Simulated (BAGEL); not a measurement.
**One shape, several levels: C2H3F3 (1,1,2-trifluoroethane)**

We compute a comparison of 4 runs (B3LYP/6-31G*, B3LYP/def2-SVP, PBE0/def2-SVP, RI-MP2/def2-SVP) of C2H3F3 (1,1,2-trifluoroethane). 

The results are computed with BAGEL 1.2.2.

3 further runs of the same task are left out: 3 that didn't finish.

## (1) The molecule

C2H3F3: 8 atoms, total charge 0, spin state singlet. As SMILES, `FCC(F)F`. The coordinates come from a PBE0-D4/def2-TZVP relaxation. This is one conformer, not always the lowest.

Bond lengths: F1–C2 1.372 Å, C2–C3 1.509 Å, C3–F4 1.352 Å, C3–F5 1.356 Å, C2–H6 1.093 Å, C2–H7 1.093 Å, C3–H8 1.095 Å. Some angles: F1–C2–C3 109.3°, C2–C3–F4 110.4°, C2–C3–F5 108.3°, F4–C3–F5 107.9°, F1–C2–H6 109.4°, F1–C2–H7 109.2°, C3–C2–H6 109.5°, C3–C2–H7 109.4°, C2–C3–H8 113.0°, F4–C3–H8 108.2°.

## (2) The energy at B3LYP/6-31G(d) (density fitting with qzvpp-jkfit, spherical functions) (run 1)

Contents of job.json:

```json
{ "bagel" : [

{
  "title" : "molecule",
  "basis" : "6-31gs.json",
  "df_basis" : "qzvpp-jkfit",
  "angstrom" : true,
  "geometry" : [
    { "atom" : "F", "xyz" : [      -1.142800,      -0.681000,       1.163100 ] },
    { "atom" : "C", "xyz" : [      -0.188200,       0.195100,       0.711800 ] },
    { "atom" : "C", "xyz" : [       0.172900,      -0.152400,      -0.711300 ] },
    { "atom" : "F", "xyz" : [       0.824200,      -1.335800,      -0.756500 ] },
    { "atom" : "F", "xyz" : [       1.011700,       0.803600,      -1.182200 ] },
    { "atom" : "H", "xyz" : [       0.701700,       0.118900,       1.342500 ] },
    { "atom" : "H", "xyz" : [      -0.588500,       1.211500,       0.747300 ] },
    { "atom" : "H", "xyz" : [      -0.698800,      -0.217000,      -1.370500 ] }
  ]
},

{
  "title" : "ks",
  "xc_func" : "b3lyp"
},

{
  "title" : "print",
  "file" : "orbitals.molden",
  "orbitals" : true
}

]}
```

The basis set 6-31G* is read from a file made from the Basis Set Exchange's data (not shown).

Command:

```bash
$ BAGEL_NUM_THREADS=1 BAGEL job.json > job.out
```

Log:

```text
* using 1 threads per process

  ===============================================================
  ===============================================================

  *** Geometry ***

  { "atom" : "F", "xyz" : [     -2.159579,     -1.286903,      2.197940 ] },
  { "atom" : "C", "xyz" : [     -0.355646,      0.368686,      1.345107 ] },
  { "atom" : "C", "xyz" : [      0.326734,     -0.287994,     -1.344162 ] },
  { "atom" : "F", "xyz" : [      1.557512,     -2.524296,     -1.429578 ] },
  { "atom" : "F", "xyz" : [      1.911836,      1.518584,     -2.234034 ] },
  { "atom" : "H", "xyz" : [      1.326021,      0.224688,      2.536957 ] },
  { "atom" : "H", "xyz" : [     -1.112104,      2.289403,      1.412192 ] },
  { "atom" : "H", "xyz" : [     -1.320541,     -0.410071,     -2.589870 ] },

  Number of auxiliary basis functions:      435

  Since a DF basis is specified, we compute 2- and 3-index integrals:
    o Being stored without compression. Storage requirement is 0.020 GB

  Number of basis functions:       76
  Number of electrons      :       42

    * METHOD: MOLECULE                             0.16

  *** Kohn-Sham DFT ***

    * Removing 15244 points whose weight is below 1.00e-10
    * Grid points: 104004

  === Nuclear Repulsion ===
   191.3597855864

       - DIIS with orbital gradients will be used.

  === KS iteration (b3lyp / 6-31gs.json) ===
      0       -346.83915375          0.14262955           0.26
      1       -297.97707816          0.21919724           0.25
      2       -283.62419797          0.23515316           0.25
      3       -348.92700401          0.16558202           0.25
      4       -373.28967767          0.08407975           0.25
      5       -377.14281983          0.03053881           0.25
      6       -377.24653617          0.02859519           0.25
      7       -377.50988843          0.00372314           0.25
      8       -377.51512945          0.00114508           0.25
      9       -377.51551634          0.00062986           0.26
     10       -377.51566385          0.00017001           0.25
     11       -377.51567232          0.00007552           0.25
     12       -377.51567424          0.00001944           0.25
     13       -377.51567439          0.00000599           0.25
     14       -377.51567440          0.00000363           0.25
     15       -377.51567440          0.00000078           0.25
     16       -377.51567440          0.00000034           0.25
     17       -377.51567440          0.00000015           0.25
     18       -377.51567440          0.00000005           0.25
     19       -377.51567440          0.00000002           0.25
     20       -377.51567440          0.00000001           0.25
     21       -377.51567440          0.00000000           0.25
    * SCF iteration converged.

    * Permanent dipole moment:
           (    0.189015,    -0.483091,    -0.066194) a.u.

    * METHOD: KS                                   5.94

    * METHOD: PRINT                                0.01

  ===============================================================
```

Wall time 6.3 s (1 thread of Arm Neoverse V2, shared host); peak memory 0.38 GiB.

## (3) The energy at B3LYP/def2-SVP (density fitting with qzvpp-jkfit) (run 2)

Contents of input.json:

```json
{ "bagel" : [

{
  "title" : "molecule",
  "basis" : "svp",
  "df_basis" : "qzvpp-jkfit",
  "angstrom" : true,
  "geometry" : [
    { "atom" : "F", "xyz" : [      -1.142800,      -0.681000,       1.163100 ] },
    { "atom" : "C", "xyz" : [      -0.188200,       0.195100,       0.711800 ] },
    { "atom" : "C", "xyz" : [       0.172900,      -0.152400,      -0.711300 ] },
    { "atom" : "F", "xyz" : [       0.824200,      -1.335800,      -0.756500 ] },
    { "atom" : "F", "xyz" : [       1.011700,       0.803600,      -1.182200 ] },
    { "atom" : "H", "xyz" : [       0.701700,       0.118900,       1.342500 ] },
    { "atom" : "H", "xyz" : [      -0.588500,       1.211500,       0.747300 ] },
    { "atom" : "H", "xyz" : [      -0.698800,      -0.217000,      -1.370500 ] }
  ]
},

{ "title" : "ks", "xc_func" : "b3lyp" },

{ "title" : "print", "file" : "orbitals.molden", "orbitals" : true }

]}
```

Command:

```bash
$ BAGEL_NUM_THREADS=1 BAGEL input.json > input.out
```

Log:

```text
* using 1 threads per process

  ===============================================================
  ===============================================================

  *** Geometry ***

  { "atom" : "F", "xyz" : [     -2.159579,     -1.286903,      2.197940 ] },
  { "atom" : "C", "xyz" : [     -0.355646,      0.368686,      1.345107 ] },
  { "atom" : "C", "xyz" : [      0.326734,     -0.287994,     -1.344162 ] },
  { "atom" : "F", "xyz" : [      1.557512,     -2.524296,     -1.429578 ] },
  { "atom" : "F", "xyz" : [      1.911836,      1.518584,     -2.234034 ] },
  { "atom" : "H", "xyz" : [      1.326021,      0.224688,      2.536957 ] },
  { "atom" : "H", "xyz" : [     -1.112104,      2.289403,      1.412192 ] },
  { "atom" : "H", "xyz" : [     -1.320541,     -0.410071,     -2.589870 ] },

  Number of auxiliary basis functions:      435

  Since a DF basis is specified, we compute 2- and 3-index integrals:
    o Being stored without compression. Storage requirement is 0.025 GB

  Number of basis functions:       85
  Number of electrons      :       42

    * METHOD: MOLECULE                             0.16

  *** Kohn-Sham DFT ***

    * Removing 15244 points whose weight is below 1.00e-10
    * Grid points: 104004

  === Nuclear Repulsion ===
   191.3597855864

       - DIIS with orbital gradients will be used.

  === KS iteration (b3lyp / svp) ===
      0       -346.67348064          0.12923766           0.29
      1       -292.94137475          0.22702757           0.29
      2       -287.60784625          0.23557184           0.29
      3       -350.15507379          0.14018513           0.29
      4       -358.12908123          0.13966118           0.29
      5       -376.07927941          0.04536130           0.28
      6       -376.76274693          0.03174535           0.26
      7       -377.22638259          0.00558675           0.26
      8       -377.23878963          0.00264510           0.26
      9       -377.24186129          0.00103115           0.26
     10       -377.24233812          0.00009502           0.26
     11       -377.24234193          0.00003185           0.26
     12       -377.24234245          0.00000917           0.27
     13       -377.24234249          0.00000187           0.28
     14       -377.24234249          0.00000060           0.28
     15       -377.24234249          0.00000036           0.28
     16       -377.24234249          0.00000005           0.28
     17       -377.24234249          0.00000002           0.28
     18       -377.24234249          0.00000001           0.28
    * SCF iteration converged.

    * Permanent dipole moment:
           (    0.217412,    -0.515039,    -0.074055) a.u.

    * METHOD: KS                                   5.67

    * METHOD: PRINT                                0.01

  ===============================================================
```

Run time: 6 s. Hardware: 1 thread of Arm Neoverse V2, shared host; peak memory 0.42 GiB.

Run 3 isn't shown in full; the table further down has it.

## (4) The energy at RI-MP2/def2-SVP (density fitting with qzvpp-jkfit) (run 4)

Contents of input.json:

```json
{ "bagel": [

{
  "title": "molecule",
  "basis": "svp",
  "df_basis": "qzvpp-jkfit",
  "angstrom": true,
  "geometry": [
    { "atom": "F", "xyz": [      -1.142800,      -0.681000,       1.163100 ] },
    { "atom": "C", "xyz": [      -0.188200,       0.195100,       0.711800 ] },
    { "atom": "C", "xyz": [       0.172900,      -0.152400,      -0.711300 ] },
    { "atom": "F", "xyz": [       0.824200,      -1.335800,      -0.756500 ] },
    { "atom": "F", "xyz": [       1.011700,       0.803600,      -1.182200 ] },
    { "atom": "H", "xyz": [       0.701700,       0.118900,       1.342500 ] },
    { "atom": "H", "xyz": [      -0.588500,       1.211500,       0.747300 ] },
    { "atom": "H", "xyz": [      -0.698800,      -0.217000,      -1.370500 ] }
  ]
},

{
  "title": "hf"
},

{
  "title": "mp2",
  "ncore": 5
}

]}
```

Command:

```bash
$ BAGEL_NUM_THREADS=1 BAGEL input.json > input.out
```

Log:

```text
* using 1 threads per process

  ===============================================================
  ===============================================================

  *** Geometry ***

  { "atom" : "F", "xyz" : [     -2.159579,     -1.286903,      2.197940 ] },
  { "atom" : "C", "xyz" : [     -0.355646,      0.368686,      1.345107 ] },
  { "atom" : "C", "xyz" : [      0.326734,     -0.287994,     -1.344162 ] },
  { "atom" : "F", "xyz" : [      1.557512,     -2.524296,     -1.429578 ] },
  { "atom" : "F", "xyz" : [      1.911836,      1.518584,     -2.234034 ] },
  { "atom" : "H", "xyz" : [      1.326021,      0.224688,      2.536957 ] },
  { "atom" : "H", "xyz" : [     -1.112104,      2.289403,      1.412192 ] },
  { "atom" : "H", "xyz" : [     -1.320541,     -0.410071,     -2.589870 ] },

  Number of auxiliary basis functions:      435

  Since a DF basis is specified, we compute 2- and 3-index integrals:
    o Being stored without compression. Storage requirement is 0.025 GB

  Number of basis functions:       85
  Number of electrons      :       42

    * METHOD: MOLECULE                             0.15

  *** RHF ***

  === Nuclear Repulsion ===
   191.3597855864

      * DIIS with orbital gradients will be used.

  === RHF iteration (svp) ===
      0       -375.27803428          0.01900018           0.05
      1       -375.42262235          0.01207731           0.04
      2       -375.48954093          0.00135611           0.04
      3       -375.49095859          0.00026730           0.04
      4       -375.49100712          0.00007697           0.04
      5       -375.49101320          0.00002521           0.04
      6       -375.49101382          0.00001122           0.04
      7       -375.49101391          0.00000266           0.04
      8       -375.49101392          0.00000125           0.04
      9       -375.49101392          0.00000029           0.04
     10       -375.49101392          0.00000008           0.05
     11       -375.49101392          0.00000003           0.04
     12       -375.49101392          0.00000001           0.04
     13       -375.49101392          0.00000001           0.04
    * SCF iteration converged.

    * Permanent dipole moment:
           (    0.278395,    -0.636837,    -0.086559) a.u.

    * METHOD: HF                                   0.72

  *** RHF ***

  === Nuclear Repulsion ===
   191.3597855864

      * DIIS with orbital gradients will be used.

  === RHF iteration (svp) ===
      0       -375.49101392          0.00000000           0.04
    * SCF iteration converged.

    * Permanent dipole moment:
           (    0.278395,    -0.636838,    -0.086558) a.u.

  === DF-MP2 calculation ===

    * freezing 5 orbitals
    * 3-index integral transformation done
    * assembly done

      MP2 correlation energy:   -0.8196522113      0.04

      MP2 total energy:       -376.3106661305

    * METHOD: MP2                                  0.14

  ===============================================================
```

It took 1.2 s on 1 thread of Arm Neoverse V2, shared host.

## (5) All runs side by side

```csv
run,level,frozen core orbitals,energy (Eh),dipole moment (D),HOMO energy (eV),LUMO energy (eV),wall time
1,"B3LYP/6-31G* (density fitting with qzvpp-jkfit, spherical functions)",–,-377.515674,1.33,-8.98,2.18,6.3 s
2,B3LYP/def2-SVP (density fitting with qzvpp-jkfit),–,-377.242342,1.43,-9.25,1.76,6 s
3,PBE0/def2-SVP (density fitting with qzvpp-jkfit),–,-376.869147,1.47,-9.54,2.05,6.6 s
4,RI-MP2/def2-SVP (density fitting with qzvpp-jkfit),5,-376.310666,–,–,–,1.2 s
```

## (6) What came out

```
                                          quantity          value
                               run 4: total energy  -376.31067 Eh
run 4: correlation energy (5 core orbitals frozen)     -819.7 mEh
```

**Reading.** Over runs 1, 2, 3 the dipole moment (its size) runs from 1.33 D (B3LYP/6-31G*) to 1.47 D (PBE0/def2-SVP). The two ends differ in method and basis. Over runs 1, 2, 3 the HOMO–LUMO gap runs from 11.00 eV (B3LYP/def2-SVP) to 11.59 eV (PBE0/def2-SVP). Totals of different functionals can't be ranked against each other. All runs together took 20 s, the longest 6.6 s.
